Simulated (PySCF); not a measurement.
# PH3S (SMILES [PH3]=S): CCSDTQ/STO-6G

Aim: the energy change on altering one bond length of PH3S at CCSDTQ/STO-6G, from 2 runs. The job is set up through a Python script.

The results are computed with PySCF 2.14.0.

## (1) The system as given

PH3S has 5 atoms, charge 0, and is taken as a singlet. SMILES: `[PH3]=S`. The coordinates come from a GFN2-xTB relaxation.

Bond lengths: P1–S2 1.914 Å, P1–H3 1.394 Å, P1–H4 1.394 Å, P1–H5 1.394 Å. Angles: S2–P1–H3 118.2°, S2–P1–H4 118.2°, S2–P1–H5 118.2°, H3–P1–H4 99.6°, H3–P1–H5 99.4°, H4–P1–H5 99.4°.

## (2) The energy at CCSDTQ/STO-6G

The input, input.py:

```python
from pyscf import gto, scf, cc

molecule = gto.M(
    atom='''
P        0.007920      -0.006600       0.007660
S        1.261690      -0.941140       1.111260
H       -1.166840       0.461930       0.594540
H       -0.532470      -0.676580      -1.089190
H        0.429710       1.162380      -0.624270
''',
    basis='sto-6g',
    spin=0,
    verbose=3,
    max_memory=1860,
)

mf = scf.RHF(molecule)
mf.conv_tol = 1e-10
mf.kernel()
if not mf.converged:
    mf = mf.newton().run(mf.mo_coeff, mf.mo_occ)

mycc = cc.CCSDTQ(mf, frozen=10)
mycc.kernel()
e_final = mycc.e_tot
print(f'total energy: {e_final:.8f} hartree')
```

Launch:

```sh
$ OMP_NUM_THREADS=1 python input.py
```

Log:

```text
converged SCF energy = -737.357733220814
_make_eris_incore_RCCSDTQ
RCCSDTQ converged
E(RCCSDTQ) = -737.4450782222261   E_corr = -0.0873450014117758
E_corr(same-spin) = -0.00817265879040474
E_corr(oppo-spin) = -0.0791723426213711
total energy: -737.44507822 hartree
```

Wall time 11 s (1 thread of Intel Xeon Platinum 8259CL at 2.50GHz (Skylake/Cascade Lake), shared host); peak memory 0.12 GiB.

## (3) The distorted shape at the same level

The input, input.py:

```python
from pyscf import gto, cc

mol = gto.Mole()
mol.atom = '''
P     -0.995079     0.741020    -0.875205
S      1.261690    -0.941140     1.111260
H     -2.169839     1.209550    -0.288325
H     -1.535469     0.071040    -1.972055
H     -0.573289     1.910000    -1.507135
'''
mol.verbose = 4
mol.max_memory = 1860
mol.charge = 0
mol.basis = 'sto-6g'
mol.build()

mf = mol.RHF()
mf.conv_tol = 1e-10
mf.kernel()
if not mf.converged:
    mf = mf.newton().run(mf.mo_coeff, mf.mo_occ)

mycc = cc.CCSDTQ(mf, frozen=10)
mycc.kernel()
etot = mycc.e_tot
print(f'total energy: {etot:.8f} hartree')
```

Launch:

```sh
$ OMP_NUM_THREADS=1 python input.py
```

Log:

```text
PySCF version 2.14.0

[INPUT] num. atoms = 5
[INPUT] num. electrons = 34
[INPUT] charge = 0
[INPUT] spin (= nelec alpha-beta = 2S) = 0
[INPUT] symmetry False subgroup None
[INPUT] Mole.unit = angstrom
[INPUT] Symbol           X                Y                Z      unit          X                Y                Z       unit  Magmom
[INPUT]  1 P     -0.995079000000   0.741020000000  -0.875205000000 AA   -1.880426782306   1.400324852825  -1.653897752850 Bohr   0.0
[INPUT]  2 S      1.261690000000  -0.941140000000   1.111260000000 AA    2.384248554102  -1.778496844873   2.099977053184 Bohr   0.0
[INPUT]  3 H     -2.169839000000   1.209550000000  -0.288325000000 AA   -4.100401444400   2.285718233968  -0.544855284865 Bohr   0.0
[INPUT]  4 H     -1.535469000000   0.071040000000  -1.972055000000 AA   -2.901615882760   0.134246143889  -3.726643852579 Bohr   0.0
[INPUT]  5 H     -0.573289000000   1.910000000000  -1.507135000000 AA   -1.083359200226   3.609376897919  -2.848072382746 Bohr   0.0

nuclear repulsion = 60.6189426220176
number of shells = 13
number of NR pGTOs = 126
number of NR cGTOs = 21
basis = sto-6g
ecp = {}

******** <class 'pyscf.scf.hf.RHF'> ********
method = RHF
initial guess = minao
damping factor = 0
level_shift factor = 0
DIIS = <class 'pyscf.scf.diis.CDIIS'>
diis_start_cycle = 1
diis_space = 8
diis_damp = 0
SCF conv_tol = 1e-10
SCF conv_tol_grad = None
SCF max_cycles = 50
direct_scf = True
direct_scf_tol = 1e-13
Set gradient conv threshold to 1e-05
Initial guess from minao.
init E= -736.408373849842
  HOMO = -0.245858266175963  LUMO = -0.206294522590542  gap/eV = 1.07658
cycle= 1 E= -736.912553526539  delta_E= -0.504  |g|= 0.618  |ddm|= 2.56
  HOMO = 0.077503564034628  LUMO = 0.275836062347259  gap/eV = 5.39690
cycle= 2 E= -737.276676208065  delta_E= -0.364  |g|= 0.19  |ddm|= 1.87
  HOMO = -0.189585767988603  LUMO = 0.199081855842781  gap/eV = 10.57618
cycle= 3 E= -737.295474317642  delta_E= -0.0188  |g|= 0.0312  |ddm|= 0.359
  HOMO = -0.231804086574515  LUMO = 0.176915462180822  gap/eV = 11.12183
cycle= 4 E= -737.296631396336  delta_E= -0.00116  |g|= 0.00778  |ddm|= 0.117
  HOMO = -0.226113937468884  LUMO = 0.178200708732565  gap/eV = 11.00196
cycle= 5 E= -737.296698070506  delta_E= -6.67e-05  |g|= 0.00108  |ddm|= 0.0301
  HOMO = -0.225177641946226  LUMO = 0.178475087468082  gap/eV = 10.98395
cycle= 6 E= -737.296699375456  delta_E= -1.3e-06  |g|= 4.28e-05  |ddm|= 0.00492
  HOMO = -0.225193995546995  LUMO = 0.17846851291105  gap/eV = 10.98422
cycle= 7 E= -737.296699376841  delta_E= -1.39e-09  |g|= 6.75e-06  |ddm|= 0.000129
  HOMO = -0.225198563971081  LUMO = 0.178467627688926  gap/eV = 10.98432
cycle= 8 E= -737.296699376887  delta_E= -4.57e-11  |g|= 1.45e-06  |ddm|= 2.59e-05
  HOMO = -0.225199276851416  LUMO = 0.178467417209457  gap/eV = 10.98433
Extra cycle  E= -737.296699376889  delta_E= -2.61e-12  |g|= 8.61e-07  |ddm|= 4.92e-06
converged SCF energy = -737.296699376889

******** <class 'pyscf.cc.rccsdtq.RCCSDTQ'> ********
RCCSDTQ nocc = 7, nmo = 11
Allocating only the i<=j<=k<=l part of the T4 amplitude in memory
frozen orbitals 10
max_cycle = 50
conv_tol = 1e-07
conv_tol_normt = 1e-06
diis with the T4 amplitude
diis_space = 6
diis_start_cycle = 0
diis_start_energy_diff = 1e+09
einsum_backend: numpy
_make_eris_incore_RCCSDTQ
blksize  4
Approximate memory usage estimate
    T4 memory                 420 KB
    R4 memory                 420 KB
    Symmetrized T4 memory     336 KB
    ERIs memory               114 KB
    T1-ERIs memory            114 KB
    Intermediates memory      196 KB
Init t2, MP2 energy = -737.347058020806  E_corr(MP2) -0.050358643917
Init E_corr(RCCSDTQ) = -0.0503586439166804
cycle =  1  E_corr(RCCSDTQ) = -0.067462472963  dE = -1.710382904679e-02  norm(d tamps) = 6.55103299e-02
cycle =  2  E_corr(RCCSDTQ) = -0.074019387399  dE = -6.556914435442e-03  norm(d tamps) = 3.63799641e-02
cycle =  3  E_corr(RCCSDTQ) = -0.079752198127  dE = -5.732810728204e-03  norm(d tamps) = 2.82595968e-02
cycle =  4  E_corr(RCCSDTQ) = -0.081807556612  dE = -2.055358485168e-03  norm(d tamps) = 2.35542730e-02
cycle =  5  E_corr(RCCSDTQ) = -0.088625219801  dE = -6.817663188453e-03  norm(d tamps) = 2.04442480e-02
cycle =  6  E_corr(RCCSDTQ) = -0.087700250346  dE =  9.249694546668e-04  norm(d tamps) = 5.50011419e-03
cycle =  7  E_corr(RCCSDTQ) = -0.088836978284  dE = -1.136727938207e-03  norm(d tamps) = 2.87470454e-03
cycle =  8  E_corr(RCCSDTQ) = -0.088648320148  dE =  1.886581360002e-04  norm(d tamps) = 6.26500777e-04
cycle =  9  E_corr(RCCSDTQ) = -0.088643282870  dE =  5.037278180450e-06  norm(d tamps) = 1.99807387e-04
cycle = 10  E_corr(RCCSDTQ) = -0.088664594991  dE = -2.131212075974e-05  norm(d tamps) = 1.16412343e-04
cycle = 11  E_corr(RCCSDTQ) = -0.088658203042  dE =  6.391949244886e-06  norm(d tamps) = 5.97600331e-05
cycle = 12  E_corr(RCCSDTQ) = -0.088658740244  dE = -5.372025337486e-07  norm(d tamps) = 2.99006026e-05
cycle = 13  E_corr(RCCSDTQ) = -0.088658636605  dE =  1.036396083259e-07  norm(d tamps) = 1.71486839e-05
cycle = 14  E_corr(RCCSDTQ) = -0.088658788126  dE = -1.515218674697e-07  norm(d tamps) = 8.41735109e-06
cycle = 15  E_corr(RCCSDTQ) = -0.088658951771  dE = -1.636446117503e-07  norm(d tamps) = 5.34576770e-06
cycle = 16  E_corr(RCCSDTQ) = -0.088658826916  dE =  1.248548696514e-07  norm(d tamps) = 2.13218084e-06
cycle = 17  E_corr(RCCSDTQ) = -0.088658820394  dE =  6.522596782133e-09  norm(d tamps) = 1.00302500e-06
cycle = 18  E_corr(RCCSDTQ) = -0.088658792118  dE =  2.827577826048e-08  norm(d tamps) = 6.59270759e-07
RCCSDTQ converged
E(RCCSDTQ) = -737.3853581690073   E_corr = -0.08865879211776971
E_corr(same-spin) = -0.00027868727305435
E_corr(oppo-spin) = -0.0883801048447154
total energy: -737.38535817 hartree
```

Wall time 12 s (1 thread of Intel Xeon Platinum 8259CL at 2.50GHz (Skylake/Cascade Lake), shared host); peak memory 0.13 GiB.

## (4) Results

Level: CCSDTQ/STO-6G, 10 core orbitals frozen.

| quantity | value |
| --- | --- |
| first shape: total energy | -737.44508 Eh |
| first shape: dipole moment (Hartree–Fock density) | 4.41 D |
| first shape: HOMO energy (Hartree–Fock orbitals) | -4.65 eV |
| first shape: LUMO energy (Hartree–Fock orbitals) | 11.78 eV |
| first shape: HOMO–LUMO gap (Hartree–Fock orbitals) | 16.43 eV |
| first shape: correlation energy (10 core orbitals frozen) | -87.3 mEh |
| first shape: T1 diagnostic | 0.014 |
| distorted shape: total energy | -737.38536 Eh |
| distorted shape: dipole moment (Hartree–Fock density) | 1.19 D |
| distorted shape: HOMO energy (Hartree–Fock orbitals) | -6.13 eV |
| distorted shape: LUMO energy (Hartree–Fock orbitals) | 4.86 eV |
| distorted shape: HOMO–LUMO gap (Hartree–Fock orbitals) | 10.98 eV |
| distorted shape: correlation energy (10 core orbitals frozen) | -88.7 mEh |
| distorted shape: T1 diagnostic | 0.004 |
| energy change with the P1–S2 bond stretched from 1.914 to 3.445 Å | 1.625 eV |

With the P1–S2 bond stretched from 1.914 to 3.445 Å the energy rises by 1.63 eV (157 kJ/mol). The first shape isn't relaxed at this level, so the change isn't measured from a minimum. The minimal basis adds a large error of its own.
